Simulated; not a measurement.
A run for the program: FCI/def2-TZVPP on Na2, a point of a bond scan (R = 9.778 Å).

Input:
```yaml
crystal:
  periodic: [false, false, false]
  atoms:
    - {symbol: Na, position_ang: [-0.00000000, -0.00000000, -1.52777963]}
    - {symbol: Na, position_ang: [0.00000000, 0.00000000, 8.25001000]}
basis:
  gaussian:
    orbitals: def2-TZVPP
magnetization: {spin_polarized: false}
correlation: {method: fci, electrons: outside_noble_gas}
```

Program output:

```
WARN dft: RAYON_NUM_THREADS=2 ignored (pool sized by the plan → 2); use --threads N
Functional definition: HF
integrals: 0.05 GiB planned
882 factors; integrals over basis functions are off by at most 1.3e-7 eV
mean field: 0.13 GiB planned
mean field evaluation 1: about -8806.4716 eV, gradient 5.1e-1 eV
mean field evaluation 2: about -8806.4715 eV, gradient 5.1e-1 eV
mean field evaluation 4: about -8806.4824 eV, gradient 2.8e-1 eV
mean field evaluation 8: about -8806.4845 eV, gradient 7.7e-6 eV
mean field evaluation 16: about -8806.3786 eV, gradient 3.9e-2 eV
mean field -8806.48449692 eV, -323.6323360121 hartree, gradient 7.7e-6 eV, S^2 0.000000; 3 other end points of the search recorded, 0 dependent functions left out; unrestricted orbitals would lower it
mean field evaluation 32: about -8808.4266 eV, gradient 7.0e-5 eV
determinant -8806.48449692 eV, -323.6323360121 hartree, with singles and doubles -8807.99613704 eV, -323.6878877619 hartree
determinant -8806.37760425 eV, -323.6284077790 hartree, with singles and doubles -8807.98243895 eV, -323.6873843666 hartree
determinant -8806.48449692 eV, -323.6323360121 hartree, with singles and doubles -8808.42500560 eV, -323.7036483910 hartree
determinant -8806.37760425 eV, -323.6284077790 hartree, with singles and doubles -8808.42532380 eV, -323.7036600845 hartree
unrestricted determinant -8808.42661420 eV, -323.7037075059 hartree, S^2 1.0001
10 core orbitals not correlated
reference -8806.48449692 eV, -323.6323360121 hartree; 1, 1 occupied and 53, 53 virtual orbitals, 882 factors
configuration interaction: 0.18 GiB planned
state -8808.42500021 eV, -323.7036481929 hartree
10 core orbitals not correlated
configuration interaction: 0.18 GiB planned
state -8808.42533937 eV, -323.7036606568 hartree
WARN: the method's energy lies above the unrestricted determinant's, so it is not that of the lowest state
Total energy: -8808.42533937 eV, -323.7036606568 hartree
```

The run converged.

Warnings raised: above unrestricted.

Cost: around 4 core-seconds (rough).
